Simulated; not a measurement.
# Ligand exchange: C4H9Cl + NH3 → C4H11N + HCl

Gas-phase species: C4H9Cl (2-chloro-2-methylpropane) `CC(C)(C)Cl`, singlet; NH3 `N`, singlet; C4H11N (tert-butylamine) `CC(C)(C)N`, singlet; HCl (hydrogen chloride), singlet. The partners trade Cl for NH2: C–Cl and H–NH2 bonds give way to C–NH2 and H–Cl.

Shapes, held fixed at every level: PBE0-D4/def2-TZVP. Flexible molecules stand in one conformer, not always the lowest. Programs: an electronic-structure code. The zero-point and thermal change to 298 K, harmonic and unscaled (PBE0-D4/def2-TZVP), is -4.6 kJ/mol.

(1) Estimate the reaction enthalpy at 298 K.

## Answers

(1) From tabulated heats of formation (Active Thermochemical Tables, CRC Handbook of Chemistry and Physics), ΔH(298 K) = +14.6 kJ/mol. Nearest: wB97M-V/def2-TZVPP (+0.1); farthest: HF/def2-SVP (-13.4). 7 of 8 levels lie within 10 kJ/mol. The heats of C4H9Cl (2-chloro-2-methylpropane) come from older tables and can be uncertain by 10 kJ/mol or more. The CBS estimate extrapolates MP2 from def2-TZVPP and def2-QZVPP and adds CCSD(T) − MP2 in the triple-zeta set, cores frozen.

```csv
level,kind,ΔH (kJ/mol),computed − measured
HF/def2-SVP,Hartree–Fock,+1.2,-13.4
SPW92/def2-TZVPP,LDA,+9.6,-5.0
B3LYP-D4/def2-TZVPP,global hybrid,+16.8,+2.3
BHLYP-D4/def2-TZVPP,global hybrid,+15.2,+0.6
PBE0-D4/def2-TZVPP,global hybrid,+15.0,+0.4
wB97M-V/def2-TZVPP,range-separated hybrid,+14.7,+0.1
wB97X-V/def2-TZVPP,range-separated hybrid,+13.5,-1.1
CCSD(T)/CBS estimate,coupled cluster or CI,+16.0,+1.4
```

Timing: 40 timed runs behind this (inputs of 2 to 16 atoms) took 0.1 s to 10 min of wall time each (median 2.5 s), on 2 to 4 threads of AMD EPYC 7R13 or Intel Xeon 6975P-C (where recorded). Among them: PBE0-D4/def2-TZVPP single point (4 runs), 0.2 to 6.5 s each; CCSD(T)/def2-TZVPP single point (4 runs), 0.25 s to 10 min each. Each time covers all that its run computed. Some hosts were shared, so the times are rough. The program was a development build.
